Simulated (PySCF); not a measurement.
An EPR property job and its printed output. Input:

```
{"job": {"kind": "epr", "basis": "pcH-1"}, "charge": 1, "multiplicity": 2}
C     -0.808247     1.252370     0.221652
C     -0.434377    -0.206766     0.322553
C     -1.465786    -1.127598    -0.293322
C      1.005932    -0.534669    -0.085806
C      2.275963     0.061015     0.463728
C      1.844897     0.566950    -0.659592
H     -0.953341     1.555237    -0.815459
H     -1.758889     1.426080     0.724230
H     -0.051354     1.897724     0.663381
H     -0.389841    -0.476761     1.399303
H     -2.450306    -0.939979     0.131859
H     -1.552513    -0.939422    -1.364101
H     -1.216115    -2.175546    -0.148239
H      1.097954    -1.581450    -0.372190
H      3.014498    -0.085123     1.216360
H      1.833926     1.316883    -1.415766
```

Method: UKS B3LYP, pcH-1 on C H, non-relativistic, mean-field spin-orbit, GIAO in PySCF 2.14.0. One conformer (not necessarily the lowest) at the GFN2-xTB geometry, without solvent, vibrations or thermal averaging. A GFN2-xTB geometry isn't a minimum of the functional, and hyperfine couplings can be far from their values at a DFT geometry, by a factor of two or more for some ions and for spin on atoms past the first row.

Output of the driver script. Atoms in this output count from 0.

```
UKS, coarse grid
  cycle   1  E = -234.21424477  |g| = 2.78e-01
  cycle   2  E = -234.17816929  |g| = 3.68e-01
  cycle   3  E = -234.25411257  |g| = 6.78e-02
  cycle   4  E = -234.25611062  |g| = 3.36e-02
  cycle   5  E = -234.25663243  |g| = 8.57e-03
  cycle   6  E = -234.25666831  |g| = 3.48e-03
  cycle   7  E = -234.25667457  |g| = 8.43e-04
UKS, final grid
  cycle   1  E = -234.25670937  |g| = 1.12e-03
  cycle   2  E = -234.25670824  |g| = 1.90e-03
  cycle   3  E = -234.25671002  |g| = 1.79e-04
  cycle   4  E = -234.25671004  |g| = 4.83e-05
  cycle   5  E = -234.25671004  |g| = 2.85e-05
E = -234.25671004 Eh   <S^2> = 0.7538 (exact 0.7500)
g shifts (ppm)      1          2          3
  rmc          -151       -151       -151
  gc             28         28        -21
  oz_so         189       1382       2372
  total          67       1258       2200
hyperfine (MHz)  atom isotope    a_iso     a_fc   dipolar eigenvalues
    0   13C      -1.58      -1.58     -1.50     -0.15      1.65
    1   13C      31.83      31.83    -18.26    -17.20     35.46
    2   13C      -1.65      -1.65     -1.83     -0.20      2.03
    3   13C     -20.06     -20.06    -26.45    -21.83     48.29
    4   13C      19.16      19.16    -32.57    -24.90     57.47
    5   13C      15.17      15.17    -32.41    -23.31     55.71
    6    1H      24.79      24.79     -2.78     -1.45      4.23
    7    1H      11.97      11.97     -2.69     -1.22      3.91
    8    1H       5.51       5.51     -4.20      0.05      4.15
    9    1H     214.68     214.68     -9.98     -3.95     13.93
   10    1H      20.80      20.80     -2.44     -1.96      4.41
   11    1H      35.14      35.14     -2.20     -1.47      3.66
   12    1H      -0.36      -0.36     -2.59     -1.08      3.67
   13    1H     200.36     200.36    -11.63    -10.79     22.43
   14    1H      10.64      10.64    -13.62     -4.30     17.92
   15    1H      15.78      15.78    -13.47     -3.94     17.41
```

|g| in the SCF lines is the orbital gradient. In the g block, columns 1 to 3 are the principal axes in rising order; rmc is the relativistic mass correction, gc the gauge correction and oz_so the orbital-Zeeman/spin–orbit term. a_fc is the Fermi-contact part of a_iso, here all of it, since this run has no spin–orbit term in the hyperfine coupling.

(1) What does the output say about convergence, stability and spin contamination?

(2) What are the principal g values and g_iso?

(3) Which couplings shape the isotropic spectrum at natural abundance (0.05 mT or more)? Keep the log's numbering.

(4) What are the principal values of the full tensor of atom 5 (13C)?

Answers

(1) The SCF converged after 12 cycles in all, 7 of them on the coarse grid; no stability test was run. The unrestricted determinant has ⟨S²⟩ = 0.7538 (exact 0.7500), so spin contamination is small.

(2) Adding the total shifts to 2.002319 gives 2.00239, 2.00358, 2.00452; their mean shift is 1175 ppm, so g_iso = 2.00349.

(3) atom 9 (1H, I = 1/2): 214.7 MHz = 7.66 mT in magnitude, a 1:1 doublet; atom 13 (1H, I = 1/2): 200.4 MHz = 7.14 mT in magnitude, a 1:1 doublet; atoms 6, 7, 8, 10, 11, 12 (1H, I = 1/2): mean 16.3 MHz = 0.58 mT in magnitude, a 1:6:15:20:15:6:1 septet; atoms 14, 15 (1H, I = 1/2): mean 13.2 MHz = 0.47 mT in magnitude, a 1:2:1 triplet. Together 84 lines to first order. Nuclei that the bonding pattern makes equivalent are averaged, as if the motion that swaps them (rotation, inversion, ring flip) were fast. The six 1H nuclei of mean +16.3 MHz run from -0.4 to 35.1 MHz in the frozen geometry. The 1H value of +13.2 MHz is a mean of couplings from 10.6 to 15.8 MHz in this one geometry, not an average over conformers.

(4) a_iso plus each dipolar eigenvalue: -17.24, -8.13, 70.89 MHz.

The species is `[CH]1C([CH+]1)C(C)C` [radical] (charge +1). The run used 250 basis functions and 6 iterations of the response equations. C5, the radical centre as drawn in `CC(C)C1[CH][CH+]1`, holds a spin population of +0.28 out of 1.

Conformer computed: `[CH3:1][CH:2]([CH3:3])[CH:4]1[CH:5][CH+:6]1`: C1–C2–C4–C5 56°.
Labels such as C1 count atoms from 1, the log's own numbers from 0.

Time and hardware: the PySCF run behind this (16 atoms in its input) took 45 s of wall time on one thread of Arm Neoverse V2, with a peak memory of 0.93 GiB. The host was shared, so the time is rough.
